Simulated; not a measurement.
Results of r²SCAN (plane waves, PAW) for hcp Be.

Settings: plane-wave cutoff 600 eV, 30×30×18 k mesh (along the axes of the cell as run), Fermi–Dirac smearing of a width set by the program, scalar-relativistic PAW data made under PBE.

Computed at the level's own relaxed cell.

Hill averages of the elastic tensor: K = 124.5 GPa, G = 172.8 GPa. Volume 7.908 Å³/atom, mean atomic mass 9.012 u.

Problem. Work out the density, the sound velocities of a polycrystal and the elastic Debye temperature, and Pugh's ratio at this level.

Solution. ρ = 1.66054 × 9.012/7.908 = 1.892 g/cm³. v_l = √[(K + 4G/3)/ρ] = 13.696 km/s and v_t = √(G/ρ) = 9.557 km/s. The mean follows from 3/v_m³ = 1/v_l³ + 2/v_t³: v_m = 10.383 km/s. Θ_D = (ħ/k_B) v_m (6π²/V)^(1/3) = 76.38 K Å s/km × 10.383 × 1.9564 Å⁻¹ = 1552 K, counting all atoms of the cell. K/G = 0.72, to be set beside Pugh's rough bound of 1.75 between brittle and ductile metals.

The program is a quantum-chemistry and plane-wave code.
